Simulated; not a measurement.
Consider the substitution at a C–C bond: `COC(O)C=O` + NH₃ → `COC(N)O` + `C=O`.

Gas-phase electronic energies from the program, PBE0-D4/def2-TZVP geometries. CBS: MP2 limit from def2 TZ/QZ plus the TZ coupled-cluster correction, frozen cores. This one scheme is used for every species. DFT in def2-TZVPP. One conformer a species, not always the lowest.

`COC(O)C=O`:

```xyz
12

C     0.086   -1.158   -1.414
O    -0.482   -0.070   -0.717
C     0.262    0.316    0.398
O     0.309   -0.624    1.404
C    -0.423    1.589    0.876
O    -0.888    1.672    1.977
H    -0.553   -1.353   -2.274
H     0.133   -2.050   -0.784
H     1.097   -0.912   -1.765
H     1.299    0.539    0.092
H    -0.345   -0.358    2.068
H    -0.495    2.409    0.138
```

NH₃:

Z-matrix (Å, degrees):
```
N
H 1 1.013
H 1 1.013 2 107.1
H 1 1.013 2 107.1 3 -114.5
```

`COC(N)O`:

Z-matrix (Å, degrees):
```
C
O 1 1.410
H 1 1.090 2 107.0
H 1 1.099 2 111.0 3 -118.7
H 1 1.093 2 111.6 3 119.8
C 2 1.391 1 113.8 3 173.2
O 6 1.401 2 107.8 1 64.3
N 6 1.423 2 111.4 1 -175.3
H 6 1.105 2 109.0 1 -55.4
H 7 0.962 6 106.5 2 165.6
H 8 1.012 6 110.7 2 68.1
H 8 1.015 6 109.1 2 -50.9
```

`C=O`:

Z-matrix (Å, degrees):
```
C
O 1 1.195
H 1 1.109 2 122.0
H 1 1.109 2 122.0 3 -180.0
```

```csv
level,ΔE (eV)
B2PLYP,0.31
r2SCAN,0.33
HF/def2-QZVPP,0.23
CCSD/CBS(def2),0.32
```

Q: What does CCSD(T)/CBS give? (Best estimate.)

A: Computed: +0.34 eV. The listed levels differ from it by -0.03, -0.01, -0.11, -0.02 eV.

Largest T1 diagnostic among the species: 0.015.

In def2-TZVPP, CCSD(T) changes the Hartree–Fock value by +0.08 eV (the triples alone add +0.02 eV) and MP2 changes it by +0.10 eV.

CCSD(T)/CBS has its own doubt, a few kJ/mol and more with outer-core shells, so smaller differences from it don't rank the levels.

Wall-clock times of runs on species here (4 to 12 atoms): PBE0-D4/def2-TZVPP single point (4 runs), 0.35 to 3 s each on 2 to 4 threads; CCSD(T)/def2-QZVPP single point (2 runs), 7 to 10 s each on 2 threads; PBE0-D4/def2-TZVP relaxation (4 runs), 2.4 to 41 s each on 2 to 4 threads; CCSD(T)/def2-TZVPP single point (4 runs), 1 s to 5.2 min each on 2 to 4 threads. They ran on various AMD EPYC, Arm Neoverse and Intel Xeon processors (where recorded). Some hosts were shared, so the times are rough. The program was a development build.
